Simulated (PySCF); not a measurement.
# PBE0/STO-6G run of NClO (SMILES O=NCl)

What is the energy change on altering one bond length of NClO at PBE0/STO-6G? 

The calculation is run with PySCF 2.14.0.

19 further runs of the same task are left out: 8 that didn't finish, 11 set aside as unsound or not needed.

## Step 1: The molecule

NClO: 3 atoms, total charge 0, spin state singlet. SMILES: `O=NCl`. The coordinates come from a GFN2-xTB relaxation.

Bond lengths: O1–N2 1.163 Å, N2–Cl3 1.793 Å. Angles: O1–N2–Cl3 115.6°.

## Step 2: A single-point energy at PBE0/STO-6G

run.py

```python
from pyscf import gto, dft

mol = gto.M(
    atom='''
O        0.995450      -0.326040       0.512650
N        0.005860      -0.551390      -0.056070
Cl      -1.001310       0.877440      -0.456580
''',
    basis='sto-6g',
    verbose=3,
    max_memory=1860,
    spin=0,
)

mf = dft.RKS(mol)
mf.xc = 'pbe0'
mf.conv_tol = 1e-10
mf.grids.level = 5
mf.kernel()
if not mf.converged:
    mf = mf.newton().run(mf.mo_coeff, mf.mo_occ)

etot = mf.e_tot
print('E = %.10f Eh' % etot)
```

Launch:

```sh
$ OMP_NUM_THREADS=1 python run.py
```

Standard output:

```text
converged SCF energy = -587.729881066506
E = -587.7298810665 Eh
```

Wall time 2.8 s (1 thread of AMD EPYC 7R43 (Zen 3), shared host); peak memory 0.19 GiB.

## Step 3: The distorted shape at the same level

input.py

```python
from pyscf import gto, dft

mol = gto.M(
    atom=[
    ('O', (2.204041, -2.040617, 0.993257)),
    ('N', (1.214451, -2.265967, 0.424537)),
    ('Cl', (-1.001310, 0.877440, -0.456580)),
],
    basis='sto-6g',
    max_memory=1860,
    verbose=4,
)

myscf = dft.UKS(mol, xc='pbe0')
myscf.conv_tol = 1e-10
myscf.grids.level = 5
myscf.kernel()
if not myscf.converged:
    myscf = myscf.newton().run(myscf.mo_coeff, myscf.mo_occ)
for _ in range(3):
    mo, _, stable, _ = myscf.stability(return_status=True)
    if stable:
        break
    myscf.kernel(myscf.make_rdm1(mo, myscf.mo_occ))

etot = myscf.e_tot
print('E = %.10f Eh' % etot)
```

Launch:

```sh
$ OMP_NUM_THREADS=1 python input.py
```

Standard output:

```text
PySCF version 2.14.0

[INPUT] num. atoms = 3
[INPUT] num. electrons = 32
[INPUT] charge = 0
[INPUT] spin (= nelec alpha-beta = 2S) = 0
[INPUT] symmetry False subgroup None
[INPUT] Mole.unit = angstrom
[INPUT] Symbol           X                Y                Z      unit          X                Y                Z       unit  Magmom
[INPUT]  1 O      2.204041000000  -2.040617000000   0.993257000000 AA    4.165033857313  -3.856207255132   1.876983701307 Bohr   0.0
[INPUT]  2 N      1.214451000000  -2.265967000000   0.424537000000 AA    2.294979781704  -4.282057037302   0.802258659744 Bohr   0.0
[INPUT]  3 Cl    -1.001310000000   0.877440000000  -0.456580000000 AA   -1.892201665788   1.658121290738  -0.862811153954 Bohr   0.0

nuclear repulsion = 57.1776883504598
number of shells = 11
number of NR pGTOs = 114
number of NR cGTOs = 19
basis = sto-6g
ecp = {}

[... 111 lines left out ...]
SCF not converged.
SCF energy = -587.44207205563 after 50 cycles  <S^2> = 0.0008736969  2S+1 = 1.0017459
[... 63 lines left out ...]
converged SCF energy = -587.671687744156  <S^2> = 0.88563469  2S+1 = 2.1313232
[... 2 lines left out ...]
E = -587.6716877442 Eh
```

Run time: 35 s. Hardware: 1 thread of AMD EPYC 7R43 (Zen 3), shared host; peak memory 0.34 GiB.

## Step 4: What came out

Level: PBE0/STO-6G.

| quantity | value |
| --- | --- |
| first shape: total energy | -587.72988 Eh |
| first shape: dipole moment | 1.35 D |
| first shape: HOMO energy | -6.28 eV |
| first shape: LUMO energy | -1.26 eV |
| first shape: HOMO–LUMO gap | 5.02 eV |
| distorted shape: total energy | -587.67169 Eh |
| distorted shape: dipole moment | 2.43 D |
| distorted shape: HOMO energy | -4.66 eV |
| distorted shape: LUMO energy | -3.61 eV |
| distorted shape: HOMO–LUMO gap | 1.05 eV |
| distorted shape: ⟨S²⟩ | 0.886 |
| energy change with the N2–Cl3 bond stretched from 1.793 to 3.946 Å | 1.584 eV |

**Reading.** With the N2–Cl3 bond stretched from 1.793 to 3.946 Å the energy rises by 1.58 eV (37 kcal/mol). The first shape isn't relaxed at this level, so the change isn't measured from a minimum. The minimal basis adds a large error of its own. ⟨S²⟩ (distorted shape) is 0.89 where a pure singlet has 0.00: the reference is spin-contaminated. Mulliken charges (distorted shape) run from -0.11 on Cl3 to +0.09 on N2.
